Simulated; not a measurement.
The input, for the program:

```yaml
crystal:
  periodic: [false, false, false]
  atoms:
    - {symbol: C, position_ang: [0.000000, 0.000000, 0.451150]}
    - {symbol: Li, position_ang: [0.000000, 0.000000, -1.104850]}
    - {symbol: H, position_ang: [0.000000, 0.876160, 1.116205]}
    - {symbol: H, position_ang: [0.000000, -0.876160, 1.116205]}
basis:
  gaussian: {orbitals: 6-31G}
magnetization: {spin_polarized: true, initial_magnetization: 1}
hamiltonian: {xc: {name: PBE}}
output: {orbitals: {seedname: orbitals}}
```

```sh
$ dft run in.yaml --threads 1 --pin off --events-out ev --progress --plain --max-ram 2393MiB
```

(1) Roughly how long does this take on 1 thread of AMD EPYC 7B13, shared host, and how much host memory?

```
317 factors; integrals over basis functions are off by at most 2.6e-4 eV
mean field evaluation 1: about -1261.2450 eV, gradient 3.4e1 eV
mean field evaluation 2: about -1220.4457 eV, gradient 5.9e1 eV
mean field evaluation 4: about -1268.0330 eV, gradient 9.8e-1 eV
mean field evaluation 8: about -1268.0271 eV, gradient 5.3e-3 eV
mean field -1268.02704976 eV, -46.5991345792 hartree, gradient 1.6e-5 eV, S^2 0.751560; 0 other end points of the search recorded, 0 dependent functions left out
reference -1268.02710175 eV, -46.5991364896 hartree; 6, 5 occupied and 16, 17 virtual orbitals, 317 factors
Total energy: -1268.02710175 eV, -46.5991364896 hartree
```

Results:

(1) 0.54 s wall and 0.1 GiB.
